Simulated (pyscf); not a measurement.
PySCF, gas phase, ωB97X-D3(BJ)/def2-SVP geometries.

**Question.** Estimate the classical barrier height and the reaction energy of `[PH2]` [doublet] + `[H][H]` + `[GeH2]` [singlet] → `[PH3]` + `[GeH3]` [doublet] at ωB97M-D3(BJ)/def2-TZVP. The step runs on the doublet surface, breaks H–H and forms H–P, Ge–H; take the separated reactants as zero.

**Answer.** ΔE‡ = -4.1 kcal/mol, ΔE = -42.3 kcal/mol. Zero-point energy shifts the barrier by +4.7 kcal/mol. H₂ is split between the two centres, one H going to P and the other to Ge, with an imaginary mode of 697i cm⁻¹. On the reactant side the descent ends in a bound adduct, 9.0 kcal/mol under the separated species and 3.4 kcal/mol under the saddle at ωB97X-D3(BJ)/def2-TZVP. At ωB97M-D3(BJ) the saddle lies under the separated reactants, which points to a path from their complex (located at ωB97X-D3(BJ) alone). This is the saddle that the search found; another between the same sides may lie lower. Elements up to Kr have no core potential and no relativistic terms here.
